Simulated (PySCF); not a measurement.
Static response to an electric field

Compound: β–propiolactone, C₃H₄O₂.
Structure used (PBE0-D3(BJ)/def2-SVP), in Å, numbered top down from 1:
```
atom  x, y, z in Å
O1     1.9338   -0.6767   -1.1472
C2     0.9104   -0.4493   -0.5948
C3     0.2751    0.7008    0.1741
C4    -0.9010   -0.2679    0.2871
O5    -0.1681   -1.2669   -0.4577
H6     0.7974    0.9584    1.1057
H7     0.1153    1.6086   -0.4236
H8    -1.8209    0.0203   -0.2414
H9    -1.1421   -0.6272    1.2978
```

Level: PBE0/def2-SVPD (PySCF), static field, nuclei fixed, core orbitals frozen in the response. The polarisability tensor in these axes (au):

```
x   47.01 -0.18 -6.63
y   -0.18 38.53  2.71
z   -6.63  2.71 36.39
```

Question: What are the eigenvalues, a third of the trace, and Δα (Δα² = ½Σ(αi − αj)² over the three pairs)?

Answer: Principal values 32.29, 39.29 and 50.34 au; mean 40.64 au = 6.02 Å³ = 6.70 × 10⁻⁴⁰ C²·m²/J; Δα = 15.76 au (39 % of the mean).

Question: What is the dipole moment, and where does it point?

Answer: (-2.79, 2.41, 2.26) D, 4.32 D in size, pointing from the negative to the positive side. Measured along this direction, the outermost atoms are O1 at the negative end and H9 and H8 at the positive end.

Question: Along which axes do the principal values lie, and how far do the nuclei extend along each?

Answer: Largest value along (0.89, -0.12, -0.44), where the nuclei span 3.82 Å; middle along (0.26, 0.93, 0.28), 2.74 Å; least along (0.38, -0.36, 0.85), 1.80 Å. The response follows the extents in order.

Question: Estimate the molar refractivity from the static electronic polarisability.

Answer: Lorentz–Lorenz: R = (4π/3)N_A α = 2.5225 cm³/(mol·Å³) × 6.02 Å³ = 15.2 cm³/mol, in the limit of long wavelengths.

Question: Sum over states: ᾱ = Σ f/ω², ω in Eh. What share falls to these 10 lowest TDDFT singlets (eV, f)? 6.02, 0.0006; 7.70, 0.0360; 7.91, 0.0515; 8.23, 0.0082; 8.39, 0.0265; 8.61, 0.0007; 8.74, 0.0611; 8.75, 0.0036; 8.94, 0.0000; 9.10, 0.0012.

Answer: They add up to 2.09 au, 5.1 % of the 40.64 au; the largest single term is 0.61 au, from the state at 7.91 eV. Terms in order: 0.01, 0.45, 0.61, 0.09, 0.28, 0.01, 0.59, 0.04, 0.00, 0.01 au. Higher excitations give the rest. The strengths listed sum to 0.189.

Question: What are the principal values of the traceless quadrupole moment, Θ = ½Σq(3rr − r²1), about the centre of nuclear charge?

Answer: -3.92, 0.07, 3.85 D·Å. The values depend on the origin, since the dipole doesn't vanish. The electronic extent ⟨r²⟩ about the same centre is 335 bohr², a root-mean-square distance of 1.57 Å for the 38 electrons.

Question: Rayleigh depolarisation ratio (linearly polarised light, static tensor)?

Answer: ρ = 3Δα²/(45ᾱ² + 4Δα²) = 745.5/(74323 + 994.0) = 0.0099.

Geometry: PBE0-D3(BJ)/def2-SVP; no solvent, vibrations or thermal averaging.

Cost: the TDDFT PBE0/def2-SVPD run behind this (9 atoms in its input) took 43 s on one thread (processor not recorded).
